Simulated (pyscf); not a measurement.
H₃C–CH₂–CH₃ → H₂C=CH₂ + CH₄ (elimination; singlet surface; C–C, C–H broken, C–H formed). PySCF, gas phase, ωB97X-D3(BJ)/def2-SVP geometries. Correlated levels are frozen-core, on RHF or UHF. ΔMP2 is the change of the MP2 total energy from the triple- to the quadruple-zeta basis. Energies in kcal/mol from the reactant's lowest minimum found.

| level | barrier | reaction energy |
|---|---|---|
| ωB97X-D3(BJ)/def2-TZVP | 114.6 | +26.5 |
| r²SCAN/def2-TZVP | 102.3 | +24.9 |
| B3LYP-D3(BJ)/def2-TZVP | 103.4 | +22.1 |
| M06-2X/def2-TZVP | 110.9 | +24.8 |
| ωB97M-D3(BJ)/def2-TZVP | ? | +24.2 |
| CCSD(T)/def2-TZVPP | 103.2 | +23.3 |
| CCSD(T)/def2-TZVPP + ΔMP2(QZVPP) | ? | ? |

Problem. What belongs in the gaps?

Solution. 
- ωB97M-D3(BJ)/def2-TZVP, barrier: 110.2
- CCSD(T)/def2-TZVPP + ΔMP2(QZVPP), barrier: 103.0
- CCSD(T)/def2-TZVPP + ΔMP2(QZVPP), reaction energy: +23.4

On the reactant side the descent ends in a point that may be a rotor saddle (no frequency run), 3.0 kcal/mol over the lowest minimum found and 111.7 kcal/mol under the saddle at ωB97X-D3(BJ)/def2-TZVP. The same reactants have a lower exit, to CH₃• + •H₂C–CH₃ (no saddle counted: cutting one bond costs +96.0 kcal/mol at ωB97M-D3(BJ)/def2-TZVP, against +110.2 kcal/mol here). One saddle was located; it need not be the lowest between these sides. The saddle was located on a closed-shell solution (⟨S²⟩ = 0) that is unstable towards spin polarisation: a spin-polarised solution lies lower at this geometry, so biradical character is likely, and the saddle and the single-reference barriers are less safe. The CCSD(T) − MP2 part came from the unnamed code, without density fitting, on the same reference.
